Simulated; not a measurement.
# C2H2ClFO: the cost of one run

Program: an electronic-structure code, Gaussian basis. Level of theory: the settings change from run to run. These are calculated values, not measurements.

## (1) The molecule

The structure was relaxed beforehand with PBE0-D4/def2-TZVP.

7 atoms, charge 0, spin multiplicity 1.

Atoms are counted from 1 here; the program's logs count them from 0.

Bond lengths: F1–C2 1.343 Å, C2–O3 1.388 Å, C2–C4 1.448 Å, C2–H6 1.086 Å, O3–C4 1.408 Å, C4–Cl5 1.744 Å, C4–H7 1.084 Å. Angles: F1–C2–O3 115.3°, F1–C2–C4 119.6°, F1–C2–H6 111.9°, O3–C2–C4 59.5°, O3–C2–H6 117.2°, C4–C2–H6 123.0°, C2–O3–C4 62.4°, C2–C4–O3 58.1°, C2–C4–Cl5 121.4°, C2–C4–H7 121.0°, O3–C4–Cl5 117.2°, O3–C4–H7 115.9°, Cl5–C4–H7 112.4°.

## (2) rPW86-PBE/pcseg-2

Set apart from the defaults: density fitting with def2-universal-jkfit, high accuracy.

Contents of in.yaml:

```yaml
crystal:
  periodic: [false, false, false]
  atoms:
    - {symbol: F, position_ang: [-1.475660, -0.214173, 1.100206]}
    - {symbol: C, position_ang: [-0.374335, 0.322780, 0.549621]}
    - {symbol: O, position_ang: [0.805373, -0.367902, 0.789753]}
    - {symbol: C, position_ang: [0.301716, -0.373911, -0.525423]}
    - {symbol: Cl, position_ang: [1.217024, 0.490419, -1.732887]}
    - {symbol: H, position_ang: [-0.349905, 1.402737, 0.662194]}
    - {symbol: H, position_ang: [-0.063014, -1.328050, -0.889063]}
basis:
  gaussian: {orbitals: pcseg-2, fitting: {mean_field: def2-universal-jkfit}}
hamiltonian: {xc: {name: rPW86-PBE}}
accuracy: high
output: {forces: true}
```

Started as:

```console
> dft run in.yaml --threads 2 --pin off --events-out ev --progress --plain --max-ram 4352MiB
```

**Question.** How long does this run take on 2 threads of Intel Xeon Platinum 8375C at 2.90GHz, shared host, and how much memory does it need?

About 9.5 s, with a peak of 0.34 GiB.
